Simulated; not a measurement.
Ideal-gas functions of C$_{2}$H$_{4}$F$_{2}$, SMILES `CC(F)F` at 600 K and 1 bar, from a frequency run at PBE0-D4/def2-TZVP.

Molar mass 66.05 g/mol, point group Cs (symmetry number 1), electronic degeneracy 1, moments of inertia 52.96, 56.02, 97.147 u Å². Harmonic wavenumbers (cm⁻¹, unscaled): 234, 384, 469, 573, 882, 957, 1155, 1159, 1169, 1383, 1385, 1434, 1477, 1477, 3071, 3074, 3160, 3162.

Use S(trans) = R[1.5 ln M + 2.5 ln T − 1.1517]; rotational temperatures θ = 24.2544 K / I; S(rot) = R[ln(√π/σ · √(T³/θAθBθC)) + 1.5]; for each mode x = 1.438777 ν̃/T, S = R[x/(eˣ − 1) − ln(1 − e⁻ˣ)] and H = RT x/(eˣ − 1); 1 cm⁻¹ = 0.0119627 kJ/mol; R = 8.31446 J/(mol·K).

Question: By hand: the entropy, in J/(mol·K).

Answer: Translation 175.7. Rotation: θ = 0.458, 0.433, 0.2497 K, giving 109.5. Vibration, mode by mode: 13.23, 9.29, 7.76, 6.30, 3.48, 3.02, 2.08, 2.06, 2.02, 1.35, 1.34, 1.22, 1.12, 1.12, 0.04, 0.04, 0.04, 0.04, in all 55.6. Electronic 0.0. Sum 340.8 J/(mol·K).

Question: By hand: H − E and G − E in kJ/mol, counted from the electronic energy.

Answer: Zero-point energy ½ × 26605 × 0.0119627 = 159.1; thermal vibration 20.2; translation, rotation and pV give 4 RT = 20.0. H − E = 199.3 kJ/mol, and G − E = 199.3 − 600 × 340.8/1000 = -5.2 kJ/mol.

Vibration gives 16 % of the entropy.

Wall-clock times of runs on this molecule (8 atoms): PBE0-D4/def2-TZVP relaxation, 15 s; PBE0-D4/def2-TZVP vibrational analysis, 87 s. They ran on 2 threads (processor not recorded). The program was a development build.
